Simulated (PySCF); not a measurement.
PySCF input (CCSD(T)/cc-pVDZ):

```python
from pyscf import gto, scf, mp, cc as ccmod

mol = gto.M(
    atom='''
    C    -0.00000000   -0.00000000   -1.11416072
    S     0.00000000    0.00000000    0.41781027
    ''',
    basis='cc-pvdz',
    charge=0,
    spin=0,
    verbose=4,
)

mf = scf.RHF(mol)
mf.conv_tol = 1e-10
mf.max_cycle = 100
mf.kernel()
mp2 = mp.MP2(mf, frozen=6).run()
cc = ccmod.CCSD(mf, frozen=6)
cc.max_cycle = 100
cc.kernel()
et = cc.ccsd_t()
print(f'E(CCSD(T)) = {cc.e_tot + et:.9f}')
```

End of the output:

```
Extra cycle  E= -435.329736657691  delta_E=    0  |g|= 6.46e-07  |ddm|= 3.32e-06
converged SCF energy = -435.329736657691

******** <class 'pyscf.mp.mp2.RMP2'> ********
nocc = 5, nmo = 26
frozen orbitals 6
E(RMP2) = -435.572793391454  E_corr = -0.243056733763261
E(SCS-RMP2) = -435.566499123365  E_corr = -0.236762465674015
E_corr(same-spin) = -0.0633526325098817
E_corr(oppo-spin) = -0.179704101253379

******** <class 'pyscf.cc.ccsd.CCSD'> ********
CC2 = 0
CCSD nocc = 5, nmo = 26
frozen orbitals 6
max_cycle = 100
direct = 0
conv_tol = 1e-07
conv_tol_normt = 1e-05
diis_space = 6
diis_start_cycle = 0
diis_start_energy_diff = 1e+09
Init t2, MP2 energy = -435.572793383976  E_corr(MP2) -0.24305672628561
Init E_corr(CCSD) = -0.243056726285804
cycle = 1  E_corr(CCSD) = -0.245729974129471  dE = -0.00267324784  norm(t1,t2) = 0.074177
cycle = 2  E_corr(CCSD) = -0.258309473896071  dE = -0.0125794998  norm(t1,t2) = 0.0279953
cycle = 3  E_corr(CCSD) = -0.257928043496963  dE = 0.000381430399  norm(t1,t2) = 0.0159544
cycle = 4  E_corr(CCSD) = -0.260261168642816  dE = -0.00233312515  norm(t1,t2) = 0.00690204
cycle = 5  E_corr(CCSD) = -0.260278841707461  dE = -1.76730646e-05  norm(t1,t2) = 0.00128064
cycle = 6  E_corr(CCSD) = -0.26017890512448  dE = 9.9936583e-05  norm(t1,t2) = 0.000381571
cycle = 7  E_corr(CCSD) = -0.260191976053457  dE = -1.3070929e-05  norm(t1,t2) = 9.05476e-05
cycle = 8  E_corr(CCSD) = -0.260191523399042  dE = 4.52654415e-07  norm(t1,t2) = 1.76782e-05
cycle = 9  E_corr(CCSD) = -0.26019043281751  dE = 1.09058153e-06  norm(t1,t2) = 6.31618e-06
cycle = 10  E_corr(CCSD) = -0.260190498374242  dE = -6.5556732e-08  norm(t1,t2) = 1.91616e-06
CCSD converged
E(CCSD) = -435.5899271560648  E_corr = -0.2601904983742424
CCSD(T) correction = -0.0141530357039068
E(CCSD(T)) = -435.604080192
```
